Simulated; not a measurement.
Input file:

```yaml
crystal:
  periodic: [false, false, false]
  atoms:
    - {symbol: Al, position_ang: [0.000000, 0.000000, 0.529943]}
    - {symbol: Ga, position_ang: [0.000000, 0.000000, -3.518535]}
    - {symbol: H, position_ang: [0.000000, 0.000000, 2.988592]}
basis:
  gaussian: {orbitals: 6-31G}
magnetization: {spin_polarized: false, initial_magnetization: 1}
hamiltonian: {pseudopotentials: {relativity: scalar}}
correlation: {method: ccsd_t, electrons: outside_noble_gas}
scf: {omitted_lower_state_checks: [cluster_reference]}
```

```sh
$ dft run in.yaml --threads 1 --pin off --events-out ev --progress --plain --max-ram 2393MiB
```

Output:

```
these checks for a lower state are left out or cut short: cluster_reference
424 factors; integrals over basis functions are off by at most 1.7e-4 eV
mean field evaluation 1: about -59343.5929 eV, gradient 1.0e1 eV
mean field evaluation 2: about -59343.5992 eV, gradient 1.0e1 eV
mean field evaluation 4: about -59345.3414 eV, gradient 1.8e0 eV
mean field evaluation 8: about -59345.4265 eV, gradient 2.2e-1 eV
mean field evaluation 16: about -59343.6569 eV, gradient 7.1e0 eV
mean field evaluation 32: about -59345.4277 eV, gradient 5.2e-3 eV
mean field evaluation 64: about -59345.3284 eV, gradient 4.7e-1 eV
mean field evaluation 96: about -59344.3145 eV, gradient 6.5e0 eV
mean field -59345.42772620 eV, -2180.9042431620 hartree, gradient 7.7e-6 eV, S^2 0.750000; 10 other end points of the search recorded, 0 dependent functions left out
19 core orbitals not correlated: weight in the atoms' cores, before any rotation towards them, 1.000 or more for the frozen orbitals, at most 0.000 for the correlated occupied ones
reference -59345.42772620 eV, -2180.9042431620 hartree; 4, 3 occupied and 21, 22 virtual orbitals, 424 factors
second order -1.50111055 eV of doubles, -0.00621740 eV of singles
cycle   1  -2.04056749 eV  change   -5.3e-1 eV  update   9.6e-2
cycle   2  -2.44096825 eV  change   -4.0e-1 eV  update   4.9e-2
cycle   3  -2.45710195 eV  change   -1.6e-2 eV  update   1.4e-2
cycle   4  -2.46215873 eV  change   -5.1e-3 eV  update   7.5e-3
cycle   5  -2.46676337 eV  change   -4.6e-3 eV  update   4.1e-3
cycle   6  -2.46504232 eV  change    1.7e-3 eV  update   2.3e-3
cycle   7  -2.46505070 eV  change   -8.4e-6 eV  update   1.4e-3
cycle   8  -2.46619675 eV  change   -1.1e-3 eV  update   6.8e-4
cycle   9  -2.46597992 eV  change    2.2e-4 eV  update   3.0e-4
cycle  10  -2.46582782 eV  change    1.5e-4 eV  update   1.4e-4
cycle  11  -2.46577523 eV  change    5.3e-5 eV  update   6.8e-5
cycle  12  -2.46582544 eV  change   -5.0e-5 eV  update   3.3e-5
cycle  13  -2.46586021 eV  change   -3.5e-5 eV  update   1.6e-5
cycle  14  -2.46585876 eV  change    1.5e-6 eV  update   8.4e-6
perturbative correction -0.02611160 eV, -0.0009595834 hartree
Total energy: -59347.91969655 eV, -2180.9958213834 hartree
Relativity: scalar
Checks for a lower state left out: cluster_reference
```

Ran on 1 thread of Arm Neoverse V1, shared host: 2 s wall, 0.17 GiB peak host memory.
